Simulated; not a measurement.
A run for the program: R-SVWN5/def2-TZVPPD on C3H6 (SMILES C=CC). Files ending in .json are basis or fitting sets from the Basis Set Exchange.

Input:
```yaml
crystal:
  periodic: [false, false, false]
  atoms:
    - {symbol: C, position_ang: [-1.27207140, -0.36602234, 4.13658395]}
    - {symbol: C, position_ang: [0.04726630, -0.46231528, 4.23556666]}
    - {symbol: C, position_ang: [1.00814057, 0.67211501, 4.07705458]}
    - {symbol: H, position_ang: [-1.75662435, 0.58095131, 3.92674969]}
    - {symbol: H, position_ang: [-1.91530267, -1.22793771, 4.25852800]}
    - {symbol: H, position_ang: [0.48740235, -1.43427274, 4.44367013]}
    - {symbol: H, position_ang: [1.69562570, 0.48836449, 3.24633687]}
    - {symbol: H, position_ang: [0.48814978, 1.61219856, 3.88889808]}
    - {symbol: H, position_ang: [1.62318185, 0.79357313, 4.97319357]}
basis:
  gaussian:
    orbitals: def2-TZVPPD.json
hamiltonian:
  xc: {name: SVWN5}
scf: {lower_state_search: off}
```

The log:

```
WARN dft: RAYON_NUM_THREADS=1 ignored (pool sized by the plan → 1); use --threads N
Functional definition: SVWN5
these checks for a lower state are left out or cut short: stability, starts, cluster_reference, orbital_swaps, neighbouring_geometries, increment
integrals: 0.08 GiB planned
876 factors; their error is unknown
mean field: 0.85 GiB planned
mean field evaluation 1: about -3165.7129 eV, gradient 7.4e1 eV
mean field evaluation 2: about -3144.5106 eV, gradient 1.1e2 eV
mean field evaluation 4: about -3178.1933 eV, gradient 1.6e1 eV
mean field evaluation 8: about -3178.8532 eV, gradient 2.2e-1 eV
mean field evaluation 16: about -3178.8208 eV, gradient 7.1e-5 eV
mean field -3178.82084385 eV, -116.8195113295 hartree, gradient 1.4e-6 eV, S^2 0.000000; 0 other end points of the search recorded, 0 dependent functions left out
reference -3178.82088368 eV, -116.8195127930 hartree; 12, 12 occupied and 201, 201 virtual orbitals, 876 factors
Total energy: -3178.82088368 eV, -116.8195127930 hartree
Checks for a lower state left out: stability, starts, cluster_reference, orbital_swaps, neighbouring_geometries, increment
```

The run converged.

Cost: roughly 1.1 core-seconds.
